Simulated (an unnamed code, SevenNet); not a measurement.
# How the lattice parameter c of CdCl₂ (R-3m, No. 166) moves with the method

No measured value is used here.

```
level (code)              value (Å)
------------------------  ---------
SevenNet-l3i5 (SevenNet)     19.615
LDA (unnamed code)                 17.006
PBE (unnamed code)                 20.071
PBE-D3(BJ) (unnamed code)          17.586
HSE06 (unnamed code)               19.688
```

K meshes differ between the levels. The unnamed code's density-functional and Hartree–Fock values are scalar-relativistic unless marked +SOC, with PAW data made under PBE.

Machine-learned potentials (SevenNet-l3i5) are trained on DFT data, which may include these solids.

The unnamed code is a quantum-chemistry and plane-wave program.
